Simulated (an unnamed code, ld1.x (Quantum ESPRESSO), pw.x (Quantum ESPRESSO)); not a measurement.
# Ra (Z = 88): one change to the PAW potential, in the atom and in the fcc crystal

```json
{"Element": "Ra", "Generator": "ld1.x (Quantum ESPRESSO) 7.5", "Type": "PAW", "Functional": "PBEsol", "Relativity": "scalar-relativistic", "Frozen core": "[Xe] 4f14 5d10", "Valence charge": "10", "Reference configuration": "6s2 6p6 6d0 7s1.5 7p0 (charge +0.5)", "Partial waves": "6s (bound): rcut 2.35, rcutus 2.75 bohr; 7s (bound): rcut 2.35, rcutus 2.75 bohr; 6p (bound): rcut 2.70, rcutus 2.90 bohr; 7p (bound, empty): rcut 2.70, rcutus 2.90 bohr; 6d (bound, empty): rcut 3.55, rcutus 4.50 bohr; 6d channel at 2.45 Ry: rcut 3.55, rcutus 4.50 bohr", "Local potential": "all-electron potential smoothed inside 2.15 bohr (lloc = -1)", "Core correction": "Bessel-smoothed model core, default radius (core density twice the valence density)", "Augmentation charge": "GAUSS, radius 2.55 bohr"}
```

Change: local potential all-electron potential smoothed inside 3.72 bohr (lloc = -1).

Cutoffs, loose and tight: the cutoffs (Ry, on a coarse ladder) from which the occupation-weighted sum of valence levels, in a spherical-Bessel basis at the reference potential, stays within 10 and 1 mRy of its value at 400 Ry. They do not see the model core or the augmentation charge, which bear on the density cutoff. Test errors are all-electron minus pseudo excitation energies from the reference, over the configurations 6s2 6p6 6d0 7s2 7p0; 6s2 6p6 6d0 7s1 7p0; 6s2 6p6 6d0 7s0 7p0; 6s2 6p6 6d0 7s1 7p1; 6s2 6p6 6d0.5 7s1.5 7p0; 6s2 6p6 6d1 7s1 7p0; 6s2 6p6 6d0 7s0 7p1; variants that change the core or the reference have their own tests.

Crystal test: fcc Ra in pw.x 7.5, no spin, 9³ k-points, Fermi–Dirac smearing 0.01 Ry, cutoffs set for each file from its atomic test. The reference is all-electron LAPW (unnamed code) with the same functional, mesh and smearing; V0 and B0 come from Birch–Murnaghan fits to the pressures at five volumes. Errors are pseudo minus all-electron; Δ is the rms difference of the E(V) curves that follow from these fits, minima aligned, over ±6 % about the mean V0. Mesh and smearing are coarse, so the numbers serve the comparison and aren't converged zero-temperature values; the lattice is a test structure that the element need not adopt.

All-electron: a0 = 6.389 Å (V0 = 65.19 Å³/atom), B0 = 7.8 GPa.

Task: Does the change bring the crystal closer to the all-electron result?

Result: The mean pressure error goes from -0.02 to +0.14 GPa, so the change moves the solid further from the all-electron pressures.

```json
{"quantity": "outcome (atom)", "base": "generated", "changed": "generated"}
{"quantity": "cutoff, loose (atom)", "base": "10 Ry", "changed": "10 Ry"}
{"quantity": "cutoff, tight (atom)", "base": "15 Ry", "changed": "15 Ry"}
{"quantity": "bound ghosts (atom)", "base": "none", "changed": "none"}
{"quantity": "largest test error (meV) (atom)", "base": "+8.7", "changed": "+11"}
{"quantity": "cutoffs in pw.x (Ry)", "base": "40/320", "changed": "40/320"}
{"quantity": "a0 (Å)", "base": "6.381", "changed": "6.432"}
{"quantity": "a0 error (%)", "base": "-0.11", "changed": "+0.68"}
{"quantity": "B0 error (%)", "base": "+0.5", "changed": "+3.6"}
{"quantity": "Δ (meV/atom)", "base": "0.4", "changed": "2.4"}
{"quantity": "mean pressure error (GPa)", "base": "-0.02", "changed": "+0.14"}
```

Changed file: This is a poor potential for the solid. The atomic cutoffs weigh occupied waves only.

Two of the runs behind this took 2.8 s of wall time each, on one thread of Arm Neoverse V1. The machines were shared with other jobs.
